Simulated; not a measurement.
in.yaml

```yaml
crystal:
  periodic: [false, false, false]
  atoms:
    - {symbol: Ge, position_ang: [0.000000, 0.000000, 0.000000]}
    - {symbol: F, position_ang: [0.000000, 0.000000, 5.631000]}
basis:
  gaussian: {orbitals: cc-pVDZ}
total_charge: 1
magnetization: {spin_polarized: true, initial_magnetization: 0}
correlation: {method: bccd, electrons: valence}
accuracy: high
```

```sh
$ dft run in.yaml --threads 1 --pin off --events-out ev --progress --plain --max-ram 2393MiB
```

Log:

```
641 factors; integrals over basis functions are off by at most 4.4e-9 eV
mean field evaluation 1: about -59149.1530 eV, gradient 5.4e1 eV
mean field evaluation 2: about -59149.1544 eV, gradient 5.4e1 eV
mean field evaluation 4: about -59149.8308 eV, gradient 5.2e1 eV
mean field evaluation 8: about -58833.0126 eV, gradient 9.2e1 eV
mean field evaluation 16: about -59160.9861 eV, gradient 2.9e-1 eV
mean field evaluation 32: about -59168.2695 eV, gradient 6.5e-2 eV
mean field evaluation 64: about -59168.2494 eV, gradient 9.6e-1 eV
mean field evaluation 96: about -59168.2578 eV, gradient 8.4e-2 eV
mean field evaluation 128: about -59160.9875 eV, gradient 6.6e-3 eV
mean field evaluation 160: about -59160.9863 eV, gradient 2.4e-3 eV
...
cycle  11  -5.77224531 eV  change   -1.6e-7 eV  update   2.0e-7
cycle  12  -5.77224534 eV  change   -3.6e-8 eV  update   9.2e-8
cycle  13  -5.77224538 eV  change   -3.6e-8 eV  update   5.6e-8
cycle  14  -5.77224538 eV  change   5.7e-10 eV  update   3.0e-8
cycle  15  -5.77224536 eV  change    1.7e-8 eV  update   1.8e-8
cycle  16  -5.77224529 eV  change    7.6e-8 eV  update   3.0e-8
cycle  17  -5.77224526 eV  change    2.8e-8 eV  update   1.1e-8
cycle  18  -5.77224525 eV  change    4.7e-9 eV  update   6.2e-9
cycle  19  -5.77224525 eV  change    2.1e-9 eV  update   3.0e-9
cycle  20  -5.77224525 eV  change   4.7e-11 eV  update   2.0e-9
Total energy: -59174.04210864 eV, -2174.6059378861 hartree
```

Ran on 1 thread of Intel Xeon Platinum 8259CL, shared host: 42 s wall, 0.21 GiB peak host memory.
